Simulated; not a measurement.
Conformers of `CCC(C)S`, each relaxed with PBE0-D4/def2-TZVP. CBS adds the triple-zeta coupled-cluster correction to the MP2 limit.

Not all of them had a frequency check.

Conformer A:

Cartesian coordinates in Å:
```
C -1.118 -1.406 -0.909
C -0.760 -0.355 0.124
C 0.685 0.125 0.065
C 1.040 1.011 1.244
S 1.099 0.929 -1.518
H -2.162 -1.710 -0.813
H -0.964 -1.027 -1.921
H -0.499 -2.300 -0.789
H -0.934 -0.755 1.131
H -1.421 0.514 0.025
H 1.346 -0.750 0.062
H 0.410 1.906 1.257
H 2.081 1.333 1.199
H 0.880 0.478 2.186
H 0.317 2.008 -1.341
```

Conformer B:

Cartesian coordinates in Å:
```
C -1.648 0.220 0.177
C -0.442 0.927 -0.413
C 0.914 0.330 -0.041
C 1.108 -1.093 -0.532
S 1.301 0.487 1.735
H -1.704 -0.826 -0.135
H -1.629 0.250 1.269
H -2.571 0.706 -0.146
H -0.451 1.977 -0.107
H -0.514 0.919 -1.507
H 1.687 0.960 -0.494
H 0.926 -1.152 -1.609
H 2.122 -1.439 -0.331
H 0.418 -1.782 -0.039
H 0.482 -0.483 2.172
```

**Question.** Which is lowest in electronic energy at CCSD(T)/CBS (frozen core, def2 sets), and by how much? (An estimate is asked.)

**Answer.** The program gave: A; B lies 2.9 kJ/mol higher.

**Question.** Give the energies relative to A (kJ/mol) with PBE-D4/def2-TZVPP, B3LYP-D4/def2-TZVPP, r2SCAN/def2-TZVPP, PBE0/def2-TZVPP, B3LYP/def2-TZVPP, HF/def2-TZVPP, MP2/def2-QZVPP. (Best estimate.)

**Answer.** Computed: 
| level | B |
| --- | --- |
| PBE-D4/def2-TZVPP | 3.2 |
| B3LYP-D4/def2-TZVPP | 2.7 |
| r2SCAN/def2-TZVPP | 3.4 |
| PBE0/def2-TZVPP | 3.9 |
| B3LYP/def2-TZVPP | 4.1 |
| HF/def2-TZVPP | 4.2 |
| MP2/def2-QZVPP | 3.0 |

B3LYP here is the variant with VWN-RPA as its local correlation; programs differ in this.

Wall times of runs on species here (15 atoms): PBE-D4/def2-TZVPP single point (2 runs), 11 s each; PBE0-D4/def2-TZVPP single point (2 runs), 12 to 15 s each; MP2/def2-QZVPP single point (2 runs), 9.5 to 17 s each; B3LYP-D4/def2-TZVPP single point (2 runs), 9 to 24 s each; CCSD(T)/def2-TZVPP single point (2 runs), 18 to 23 s each; PBE0-D4/def2-TZVP relaxation (2 runs), 20 to 31 s each. They ran on one NVIDIA H100 GPU, with 2 threads of AMD EPYC 7R13. The hosts and some GPUs were shared, so the times are rough. The program was a development build.
